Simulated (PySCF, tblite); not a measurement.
# C₂H₆N₂O, a complex of two parts: infrared bands, NMR shifts, interaction energy, spin-spin couplings and core binding energies, part 3 of 4

tblite 0.8.0 and PySCF 2.14.0. Atoms count from 0, parts from 1. The steps go on from the part before.

## Step 7: X-ray photoelectron lines: SCAN, X2C

Job settings and geometry (Å):

```
{"job": {"kind": "xps", "holes": 4}, "charge": 0, "multiplicity": 1, "parts": [{"atoms": "0-4", "charge": 0, "multiplicity": 1}, {"atoms": "5-10", "charge": 0, "multiplicity": 1}]}
O      0.733372     0.333501    -0.325437
N      0.041827    -0.384994     0.678012
H      0.085547     0.715872    -0.946974
H     -0.522261    -1.102162     0.222076
H     -0.587409     0.261104     1.154419
C     -3.956027     1.499022    -2.822011
C     -2.728801     1.217233    -2.141502
N     -1.747960     0.994771    -1.597978
H     -3.760770     1.616439    -3.887224
H     -4.387036     2.419103    -2.428414
H     -4.654406     0.676827    -2.670076
```

Level: delta-SCF UKS SCAN, pcX-2 on the ionised atom, pcseg-1 elsewhere, spin-free X2C.

The program printed:

```text
ground state, core basis on atom 0 (O), 131 functions
  cycle   1  E = -264.36844173  |g| = 7.42e-01
  cycle   2  E = -264.11501868  |g| = 1.35e+00
  cycle   3  E = -264.45657106  |g| = 2.91e-01
  cycle   4  E = -264.47312427  |g| = 1.29e-01
  cycle   5  E = -264.47637237  |g| = 3.44e-02
  cycle   6  E = -264.47660616  |g| = 1.16e-02
  cycle   7  E = -264.47663061  |g| = 3.41e-03
  cycle   8  E = -264.47663380  |g| = 1.01e-03
  cycle   9  E = -264.47663396  |g| = 1.67e-04
  E(ground) = -264.48689691 Eh
hole in O 1s of atom 0
  cycle   1  E = -243.89409418  |g| = 2.21e+00
  cycle   2  E = -243.28181388  |g| = 2.29e+00
  cycle   3  E = -244.61610326  |g| = 5.11e-01
  cycle   4  E = -244.68279991  |g| = 1.85e-01
  cycle   5  E = -244.69452489  |g| = 7.91e-02
  cycle   6  E = -244.69619506  |g| = 4.86e-02
  cycle   7  E = -244.69722779  |g| = 1.17e-02
  cycle   8  E = -244.69729038  |g| = 2.43e-03
  cycle   9  E = -244.69729482  |g| = 1.10e-03
  cycle  10  E = -244.69729576  |g| = 4.92e-04
  E(ion) = -244.70923814 Eh   <S^2> = 0.7659   hole on atom = 1.000   binding energy = 538.178 eV
ground state, core basis on atom 1 (N), 131 functions
  cycle   1  E = -264.46047877  |g| = 7.46e-02
  cycle   2  E = -264.46046687  |g| = 1.92e-02
  cycle   3  E = -264.46023110  |g| = 3.77e-02
  cycle   4  E = -264.46052919  |g| = 8.71e-03
  cycle   5  E = -264.46054639  |g| = 1.24e-03
  cycle   6  E = -264.46054710  |g| = 2.76e-04
  E(ground) = -264.47125756 Eh
hole in N 1s of atom 1
  cycle   1  E = -248.86896496  |g| = 1.84e+00
  cycle   2  E = -246.13557364  |g| = 2.58e+00
  cycle   3  E = -240.48386656  |g| = 2.68e+00
  cycle   4  E = -249.41939584  |g| = 5.79e-01
  cycle   5  E = -249.50263369  |g| = 3.22e-01
  cycle   6  E = -249.50784363  |g| = 2.86e-01
  cycle   7  E = -249.54507609  |g| = 5.38e-02
  cycle   8  E = -249.54616561  |g| = 1.52e-02
  cycle   9  E = -249.54631778  |g| = 6.42e-03
  cycle  10  E = -249.54633801  |g| = 2.57e-03
  cycle  11  E = -249.54634250  |g| = 9.55e-04
  cycle  12  E = -249.54634292  |g| = 4.41e-04
  E(ion) = -249.55630559 Eh   <S^2> = 0.7763   hole on atom = 1.000   binding energy = 405.857 eV
ground state, core basis on atom 6 (C), 131 functions
  cycle   1  E = -264.44950628  |g| = 6.35e-02
  cycle   2  E = -264.44902048  |g| = 5.75e-02
  cycle   3  E = -264.44917129  |g| = 4.94e-02
  cycle   4  E = -264.44962695  |g| = 1.89e-02
  cycle   5  E = -264.44970202  |g| = 1.80e-03
  cycle   6  E = -264.44970326  |g| = 3.93e-04
  E(ground) = -264.46409004 Eh
hole in C 1s of atom 6
  cycle   1  E = -253.13982319  |g| = 1.50e+00
  cycle   2  E = -247.16238540  |g| = 2.83e+00
  cycle   3  E = -252.74593067  |g| = 1.39e+00
  cycle   4  E = -253.43360615  |g| = 7.22e-01
  cycle   5  E = -253.57724677  |g| = 4.63e-01
  cycle   6  E = -251.53372935  |g| = 1.52e+00
  cycle   7  E = -253.49322147  |g| = 5.15e-01
  cycle   8  E = -253.61967861  |g| = 2.93e-01
  cycle   9  E = -253.68120614  |g| = 9.35e-02
  cycle  10  E = -253.68283258  |g| = 8.85e-02
  cycle  11  E = -253.68793022  |g| = 1.46e-02
  cycle  12  E = -253.68707759  |g| = 3.60e-02
  cycle  13  E = -253.68816517  |g| = 4.16e-03
  cycle  14  E = -253.68819316  |g| = 1.15e-03
  cycle  15  E = -253.68819795  |g| = 7.89e-04
  cycle  16  E = -253.68819857  |g| = 5.54e-04
  cycle  17  E = -253.68819856  |g| = 6.72e-04
  cycle  18  E = -253.68819902  |g| = 2.15e-04
  E(ion) = -253.70077855 Eh   <S^2> = 0.9624   hole on atom = 1.000   binding energy = 292.885 eV
ground state, core basis on atom 7 (N), 131 functions
  cycle   1  E = -264.45959758  |g| = 7.48e-02
  cycle   2  E = -264.45900017  |g| = 5.81e-02
  cycle   3  E = -264.45843808  |g| = 7.71e-02
  cycle   4  E = -264.45970273  |g| = 8.45e-03
  cycle   5  E = -264.45971978  |g| = 9.61e-04
  cycle   6  E = -264.45971974  |g| = 3.57e-04
  E(ground) = -264.47021840 Eh
hole in N 1s of atom 7
  cycle   1  E = -248.85074561  |g| = 1.85e+00
  cycle   2  E = -243.04646060  |g| = 2.86e+00
  cycle   3  E = -244.40189597  |g| = 2.43e+00
  cycle   4  E = -249.37994436  |g| = 5.57e-01
  cycle   5  E = -249.47841652  |g| = 3.38e-01
  cycle   6  E = -249.54037682  |g| = 1.31e-01
  cycle   7  E = -249.54668864  |g| = 6.65e-02
  cycle   8  E = -249.49493190  |g| = 2.64e-01
  cycle   9  E = -249.54918683  |g| = 1.40e-02
  cycle  10  E = -249.54867693  |g| = 2.73e-02
  cycle  11  E = -249.54930017  |g| = 8.09e-03
  cycle  12  E = -249.54935626  |g| = 7.24e-03
  cycle  13  E = -249.54921628  |g| = 1.60e-02
  cycle  14  E = -249.54920707  |g| = 1.61e-02
  cycle  15  E = -249.54936577  |g| = 1.01e-02
  cycle  16  E = -249.54939168  |g| = 8.97e-03
  cycle  17  E = -249.54946305  |g| = 2.62e-03
  cycle  18  E = -249.54946847  |g| = 9.21e-04
  cycle  19  E = -249.54946870  |g| = 9.71e-04
  cycle  20  E = -249.54946932  |g| = 1.32e-04
  E(ion) = -249.56000521 Eh   <S^2> = 0.8708   hole on atom = 1.000   binding energy = 405.728 eV

== part 1 alone, relaxed ==
ground state, core basis on atom 0 (O), 74 functions
  cycle   1  E = -131.68143307  |g| = 6.41e-01
  cycle   2  E = -131.54883611  |g| = 1.08e+00
  cycle   3  E = -131.75237683  |g| = 1.11e-01
  cycle   4  E = -131.75408874  |g| = 4.68e-02
  cycle   5  E = -131.75453738  |g| = 1.21e-02
  cycle   6  E = -131.75456368  |g| = 1.27e-03
  cycle   7  E = -131.75456408  |g| = 7.13e-05
  E(ground) = -131.75728617 Eh
hole in O 1s of atom 0
  cycle   1  E = -111.12806010  |g| = 2.20e+00
  cycle   2  E = -110.60337452  |g| = 2.24e+00
  cycle   3  E = -111.85111127  |g| = 4.76e-01
  cycle   4  E = -111.90649036  |g| = 1.66e-01
  cycle   5  E = -111.91696268  |g| = 5.27e-02
  cycle   6  E = -111.91810846  |g| = 1.01e-02
  cycle   7  E = -111.91815138  |g| = 1.82e-03
  cycle   8  E = -111.91815354  |g| = 6.66e-04
  cycle   9  E = -111.91815416  |g| = 2.77e-04
  E(ion) = -111.92183127 Eh   <S^2> = 0.7657   hole on atom = 1.000   binding energy = 539.750 eV
ground state, core basis on atom 1 (N), 74 functions
  cycle   1  E = -131.73851385  |g| = 7.43e-02
  cycle   2  E = -131.73854740  |g| = 1.16e-02
  cycle   3  E = -131.73853402  |g| = 1.42e-02
  cycle   4  E = -131.73857456  |g| = 1.46e-03
  cycle   5  E = -131.73857388  |g| = 1.74e-04
  E(ground) = -131.74140254 Eh
hole in N 1s of atom 1
  cycle   1  E = -116.11730118  |g| = 1.84e+00
  cycle   2  E = -115.31092953  |g| = 2.18e+00
  cycle   3  E = -116.67927407  |g| = 5.51e-01
  cycle   4  E = -116.75264835  |g| = 2.93e-01
  cycle   5  E = -116.78389193  |g| = 5.10e-02
  cycle   6  E = -116.78491187  |g| = 9.62e-03
  cycle   7  E = -116.78497805  |g| = 3.69e-03
  cycle   8  E = -116.78499893  |g| = 1.65e-03
  cycle   9  E = -116.78500333  |g| = 3.54e-04
  E(ion) = -116.78658383 Eh   <S^2> = 0.7760   hole on atom = 1.000   binding energy = 406.941 eV

== part 2 alone, relaxed ==
ground state, core basis on atom 1 (C), 88 functions
  cycle   1  E = -132.69358545  |g| = 4.34e-01
  cycle   2  E = -132.52326178  |g| = 9.34e-01
  cycle   3  E = -132.72946095  |g| = 2.10e-01
  cycle   4  E = -132.74002253  |g| = 1.99e-02
  cycle   5  E = -132.74011012  |g| = 6.96e-03
  cycle   6  E = -132.74011944  |g| = 2.27e-03
  cycle   7  E = -132.74012096  |g| = 5.33e-04
  cycle   8  E = -132.74012098  |g| = 2.35e-05
  E(ground) = -132.74644032 Eh
hole in C 1s of atom 1
  cycle   1  E = -121.46051361  |g| = 1.50e+00
  cycle   2  E = -120.50146936  |g| = 1.99e+00
  cycle   3  E = -121.49602702  |g| = 1.08e+00
  cycle   4  E = -121.95380386  |g| = 2.58e-01
  cycle   5  E = -121.98557126  |g| = 8.93e-02
  cycle   6  E = -121.99004209  |g| = 2.01e-02
  cycle   7  E = -121.99032494  |g| = 7.70e-03
  cycle   8  E = -121.99041684  |g| = 4.14e-03
  cycle   9  E = -121.99047597  |g| = 1.99e-03
  cycle  10  E = -121.99049228  |g| = 3.58e-04
  E(ion) = -121.99465604 Eh   <S^2> = 0.8110   hole on atom = 1.000   binding energy = 292.571 eV
ground state, core basis on atom 2 (N), 88 functions
  cycle   1  E = -132.74965043  |g| = 7.48e-02
  cycle   2  E = -132.74895319  |g| = 6.21e-02
  cycle   3  E = -132.74849313  |g| = 7.71e-02
  cycle   4  E = -132.74976714  |g| = 6.84e-03
  cycle   5  E = -132.74977886  |g| = 4.57e-04
  E(ground) = -132.75212985 Eh
hole in N 1s of atom 2
  cycle   1  E = -117.16893233  |g| = 1.84e+00
  cycle   2  E = -116.12693542  |g| = 2.21e+00
  cycle   3  E = -117.59465717  |g| = 8.00e-01
  cycle   4  E = -117.79119774  |g| = 3.80e-01
  cycle   5  E = -117.84904127  |g| = 1.06e-01
  cycle   6  E = -117.85569701  |g| = 2.76e-02
  cycle   7  E = -117.85617132  |g| = 1.02e-02
  cycle   8  E = -117.85629340  |g| = 4.62e-03
  cycle   9  E = -117.85635027  |g| = 2.11e-03
  cycle  10  E = -117.85635461  |g| = 2.90e-04
  E(ion) = -117.85863201 Eh   <S^2> = 0.8039   hole on atom = 1.000   binding energy = 405.273 eV
```

Run time: 1.7 min. Hardware: 1 thread of Intel Xeon at 2.50GHz, shared host; peak memory 0.44 GiB.

Binding energies by hole, beside the orbital energy of the ground state; the difference holds orbital relaxation and, for a density functional, its self-interaction error:

```
     hole  stands for                environment          ΔSCF (eV)  −ε (eV)   ⟨S²⟩
O1s on O0          O0      oxygen bonded to N, H             538.18    516.1  0.766
N1s on N1          N1  nitrogen bonded to O, 2 H             405.86    386.1  0.776
C1s on C6          C6      carbon bonded to C, N  292.88 (doubtful)    275.4  0.962
N1s on N7          N7       nitrogen bonded to C  405.73 (doubtful)    386.6  0.871
```

Doubtful: the ion did not converge, its hole moved, or its ⟨S²⟩ is well above 0.75.

What binding changes (parts relaxed alone, same level, their own basis):

```
     hole  alone (eV)  in the cluster  change (eV)
O1s on O0      539.75          538.18        -1.57
N1s on N1      406.94          405.86        -1.08
```

## Step 8: Counterpoise and decomposition: r2SCAN-D4/pcseg-2

The job, as its differences from that of step 7:

```diff
@@ -1,2 +1,2 @@
-{"job": {"kind": "xps", "holes": 4}, "charge": 0, "multiplicity": 1, "parts": [{"atoms": "0-4", "charge": 0, "multiplicity": 1}, {"atoms": "5-10", "charge": 0, "multiplicity": 1}]}
+{"job": {"kind": "inter", "xc": "r2SCAN", "basis": "pcseg-2", "disp": "d4"}, "charge": 0, "multiplicity": 1, "parts": [{"atoms": "0-4", "charge": 0, "multiplicity": 1}, {"atoms": "5-10", "charge": 0, "multiplicity": 1}]}
 O      0.733372     0.333501    -0.325437
```

Method: r2SCAN-D4/pcseg-2 interaction energy, counterpoise and uncorrected, gas phase.

The program printed:

```text
part 1, own basis, geometry of the cluster
coarse grid: 17720 points
cycle   1  E = -131.6313839345  dE =  1.251e-01  |g| = 5.873e-01  |ddm| = 1.538e+00
cycle   2  E = -131.5040728505  dE =  1.273e-01  |g| = 1.010e+00  |ddm| = 1.048e+00
cycle   3  E = -131.6957722745  dE = -1.917e-01  |g| = 9.814e-02  |ddm| = 6.694e-01
cycle   4  E = -131.6971782495  dE = -1.406e-03  |g| = 4.640e-02  |ddm| = 8.579e-02
cycle   5  E = -131.6975946749  dE = -4.164e-04  |g| = 1.104e-02  |ddm| = 3.244e-02
cycle   6  E = -131.6976183994  dE = -2.372e-05  |g| = 7.688e-04  |ddm| = 6.166e-03
cycle   7  E = -131.6976185093  dE = -1.099e-07  |g| = 7.859e-05  |ddm| = 7.180e-04
final grid: 38320 points
cycle   8  E = -131.6979319646  dE = -4.803e-07  |g| = 1.520e-03  |ddm| = 2.409e-03
cycle   9  E = -131.6979311670  dE =  7.976e-07  |g| = 2.599e-03  |ddm| = 2.124e-03
cycle  10  E = -131.6979323592  dE = -1.192e-06  |g| = 2.249e-04  |ddm| = 1.402e-03
cycle  11  E = -131.6979323687  dE = -9.469e-09  |g| = 4.613e-05  |ddm| = 1.328e-04
cycle  12  E = -131.6979323691  dE = -4.405e-10  |g| = 5.440e-06  |ddm| = 4.404e-05
converged SCF energy = -131.6979323691

part 2, own basis, geometry of the cluster
coarse grid: 22896 points
cycle   1  E = -132.6736943962  dE =  2.284e-01  |g| = 4.375e-01  |ddm| = 1.828e+00
cycle   2  E = -132.4843687066  dE =  1.893e-01  |g| = 9.912e-01  |ddm| = 1.093e+00
cycle   3  E = -132.7106432181  dE = -2.263e-01  |g| = 2.064e-01  |ddm| = 8.189e-01
cycle   4  E = -132.7207600586  dE = -1.012e-02  |g| = 1.947e-02  |ddm| = 1.308e-01
cycle   5  E = -132.7208425784  dE = -8.252e-05  |g| = 6.677e-03  |ddm| = 1.737e-02
cycle   6  E = -132.7208519755  dE = -9.397e-06  |g| = 1.420e-03  |ddm| = 5.012e-03
final grid: 49528 points
cycle   7  E = -132.7217713428  dE =  3.020e-07  |g| = 2.732e-03  |ddm| = 5.143e-03
cycle   8  E = -132.7217619624  dE =  9.380e-06  |g| = 7.023e-03  |ddm| = 6.225e-03
cycle   9  E = -132.7217728886  dE = -1.093e-05  |g| = 1.057e-03  |ddm| = 4.405e-03
cycle  10  E = -132.7217731518  dE = -2.632e-07  |g| = 4.825e-05  |ddm| = 6.920e-04
cycle  11  E = -132.7217731523  dE = -4.945e-10  |g| = 1.467e-05  |ddm| = 3.633e-05
converged SCF energy = -132.7217731523

part 1, own basis, relaxed alone
coarse grid: 17720 points
cycle   1  E = -131.6312689366  dE =  1.305e-01  |g| = 5.867e-01  |ddm| = 1.541e+00
cycle   2  E = -131.5068914475  dE =  1.244e-01  |g| = 1.003e+00  |ddm| = 1.047e+00
cycle   3  E = -131.6953896060  dE = -1.885e-01  |g| = 9.631e-02  |ddm| = 6.653e-01
cycle   4  E = -131.6967369889  dE = -1.347e-03  |g| = 4.558e-02  |ddm| = 8.572e-02
cycle   5  E = -131.6971374009  dE = -4.004e-04  |g| = 1.100e-02  |ddm| = 3.193e-02
cycle   6  E = -131.6971609393  dE = -2.354e-05  |g| = 7.522e-04  |ddm| = 6.174e-03
cycle   7  E = -131.6971610440  dE = -1.047e-07  |g| = 8.287e-05  |ddm| = 7.353e-04
final grid: 38320 points
cycle   8  E = -131.6974583556  dE = -4.657e-07  |g| = 1.508e-03  |ddm| = 2.304e-03
cycle   9  E = -131.6974575896  dE =  7.660e-07  |g| = 2.558e-03  |ddm| = 2.108e-03
cycle  10  E = -131.6974587461  dE = -1.156e-06  |g| = 2.145e-04  |ddm| = 1.384e-03
cycle  11  E = -131.6974587547  dE = -8.599e-09  |g| = 4.393e-05  |ddm| = 1.267e-04
cycle  12  E = -131.6974587551  dE = -3.964e-10  |g| = 5.254e-06  |ddm| = 4.108e-05
converged SCF energy = -131.6974587551

part 2, own basis, relaxed alone
coarse grid: 22896 points
cycle   1  E = -132.6737758926  dE =  2.239e-01  |g| = 4.381e-01  |ddm| = 1.827e+00
cycle   2  E = -132.4830299909  dE =  1.907e-01  |g| = 9.947e-01  |ddm| = 1.088e+00
cycle   3  E = -132.7109125423  dE = -2.279e-01  |g| = 2.045e-01  |ddm| = 8.155e-01
cycle   4  E = -132.7208552012  dE = -9.943e-03  |g| = 1.961e-02  |ddm| = 1.297e-01
cycle   5  E = -132.7209388595  dE = -8.366e-05  |g| = 6.777e-03  |ddm| = 1.738e-02
cycle   6  E = -132.7209485698  dE = -9.710e-06  |g| = 1.433e-03  |ddm| = 5.071e-03
final grid: 49528 points
cycle   7  E = -132.7218654025  dE =  3.151e-07  |g| = 2.747e-03  |ddm| = 5.087e-03
cycle   8  E = -132.7218559459  dE =  9.457e-06  |g| = 7.055e-03  |ddm| = 6.236e-03
cycle   9  E = -132.7218669678  dE = -1.102e-05  |g| = 1.060e-03  |ddm| = 4.411e-03
cycle  10  E = -132.7218672330  dE = -2.652e-07  |g| = 5.036e-05  |ddm| = 6.944e-04
cycle  11  E = -132.7218672335  dE = -5.398e-10  |g| = 1.497e-05  |ddm| = 3.779e-05
converged SCF energy = -132.7218672335

cluster
final grid: 87840 points
cycle   1  E = -264.4281980682  dE = -5.999e-03  |g| = 6.855e-02  |ddm| = 5.083e-01
cycle   2  E = -264.4200429669  dE =  8.155e-03  |g| = 2.049e-01  |ddm| = 1.434e-01
cycle   3  E = -264.4293093782  dE = -9.266e-03  |g| = 1.041e-02  |ddm| = 1.053e-01
cycle   4  E = -264.4293299089  dE = -2.053e-05  |g| = 4.060e-03  |ddm| = 1.067e-02
cycle   5  E = -264.4293330512  dE = -3.142e-06  |g| = 1.670e-03  |ddm| = 3.153e-03
cycle   6  E = -264.4293335077  dE = -4.565e-07  |g| = 4.566e-04  |ddm| = 1.184e-03
cycle   7  E = -264.4293335582  dE = -5.045e-08  |g| = 8.023e-05  |ddm| = 3.652e-04
cycle   8  E = -264.4293335595  dE = -1.312e-09  |g| = 3.012e-05  |ddm| = 6.738e-05
cycle   9  E = -264.4293335597  dE = -1.950e-10  |g| = 5.152e-06  |ddm| = 2.188e-05
converged SCF energy = -264.4293335597

part 1 in the basis of the cluster
final grid: 87840 points
cycle   1  E = -131.6981727054  dE = -2.417e-04  |g| = 1.918e-03  |ddm| = 2.671e-01
cycle   2  E = -131.6981719376  dE =  7.678e-07  |g| = 3.004e-03  |ddm| = 7.033e-03
cycle   3  E = -131.6981736037  dE = -1.666e-06  |g| = 3.392e-04  |ddm| = 1.952e-03
cycle   4  E = -131.6981736119  dE = -8.274e-09  |g| = 2.512e-04  |ddm| = 4.928e-04
cycle   5  E = -131.6981736239  dE = -1.194e-08  |g| = 5.035e-05  |ddm| = 1.664e-04
cycle   6  E = -131.6981736244  dE = -4.972e-10  |g| = 2.782e-06  |ddm| = 3.538e-05
converged SCF energy = -131.6981736244

part 2 in the basis of the cluster
final grid: 87840 points
cycle   1  E = -132.7218480802  dE = -7.545e-05  |g| = 1.022e-03  |ddm| = 1.900e-01
cycle   2  E = -132.7218482549  dE = -1.747e-07  |g| = 7.323e-04  |ddm| = 7.553e-03
cycle   3  E = -132.7218480965  dE =  1.584e-07  |g| = 1.118e-03  |ddm| = 9.732e-04
cycle   4  E = -132.7218483703  dE = -2.738e-07  |g| = 1.007e-04  |ddm| = 7.098e-04
cycle   5  E = -132.7218483728  dE = -2.440e-09  |g| = 1.915e-05  |ddm| = 8.132e-05
cycle   6  E = -132.7218483728  dE = -8.401e-11  |g| = 3.496e-06  |ddm| = 1.418e-05
converged SCF energy = -132.7218483728

Interaction energy (kcal/mol)
  counterpoise       -6.153
  uncorrected        -6.353
  dispersion part    -0.310
  deformation        -0.238
  binding            -6.392

Decomposition of the uncorrected value (kcal/mol)
  electrostatic      -9.816
  Pauli               8.250
  orbital            -4.477
  dispersion         -0.310

Charge of each part in the cluster: -0.023 0.023
```

It took 2.1 min on 1 thread of Intel Xeon at 2.50GHz, shared host; peak memory 0.62 GiB.

In short: -6.15 kcal/mol with counterpoise, basis-set superposition error 0.20.

## Step 9: Interaction energy: BP86/6-311+G(2d,p)

The job, as its differences from that of step 8:

```diff
@@ -1,2 +1,2 @@
-{"job": {"kind": "inter", "xc": "r2SCAN", "basis": "pcseg-2", "disp": "d4"}, "charge": 0, "multiplicity": 1, "parts": [{"atoms": "0-4", "charge": 0, "multiplicity": 1}, {"atoms": "5-10", "charge": 0, "multiplicity": 1}]}
+{"job": {"kind": "inter", "xc": "BP86", "basis": "6-311+G(2d,p)", "scf": {"max_cycle": 3}}, "charge": 0, "multiplicity": 1, "parts": [{"atoms": "0-4", "charge": 0, "multiplicity": 1}, {"atoms": "5-10", "charge": 0, "multiplicity": 1}]}
 O      0.733372     0.333501    -0.325437
```

Level: BP86/6-311+G(2d,p) interaction energy, counterpoise and uncorrected, gas phase.

The program printed:

```text
part 1, own basis, geometry of the cluster
final grid: 38320 points
cycle   1  E = -131.6865852202  dE =  1.593e-01  |g| = 6.449e-01  |ddm| = 1.455e+00
cycle   2  E = -131.4391135374  dE =  2.475e-01  |g| = 1.299e+00  |ddm| = 1.490e+00
cycle   3  E = -131.7627215081  dE = -3.236e-01  |g| = 1.270e-01  |ddm| = 1.109e+00
SCF not converged, last energy = -131.7627215081

part 2, own basis, geometry of the cluster
final grid: 49528 points
cycle   1  E = -132.7390573333  dE =  2.463e-01  |g| = 4.603e-01  |ddm| = 2.170e+00
cycle   2  E = -132.4891223406  dE =  2.499e-01  |g| = 1.121e+00  |ddm| = 1.827e+00
cycle   3  E = -132.7750619137  dE = -2.859e-01  |g| = 2.662e-01  |ddm| = 1.270e+00
SCF not converged, last energy = -132.7750619137

part 1, own basis, relaxed alone
final grid: 38320 points
cycle   1  E = -131.6863745064  dE =  1.645e-01  |g| = 6.446e-01  |ddm| = 1.461e+00
cycle   2  E = -131.4419174717  dE =  2.445e-01  |g| = 1.293e+00  |ddm| = 1.483e+00
cycle   3  E = -131.7623451533  dE = -3.204e-01  |g| = 1.245e-01  |ddm| = 1.100e+00
SCF not converged, last energy = -131.7623451533

part 2, own basis, relaxed alone
final grid: 49528 points
cycle   1  E = -132.7392097896  dE =  2.420e-01  |g| = 4.607e-01  |ddm| = 2.166e+00
cycle   2  E = -132.4874250704  dE =  2.518e-01  |g| = 1.125e+00  |ddm| = 1.802e+00
cycle   3  E = -132.7754734479  dE = -2.880e-01  |g| = 2.638e-01  |ddm| = 1.254e+00
SCF not converged, last energy = -132.7754734479
```

Run time: 8.4 s. Hardware: 1 thread of Intel Xeon at 2.50GHz, shared host; peak memory 0.47 GiB.

Diagnosis: The remedy is to raise the cap on cycles. Numbers from the part that failed are no properties of the molecule.

(Continued in part 4 of 4.)
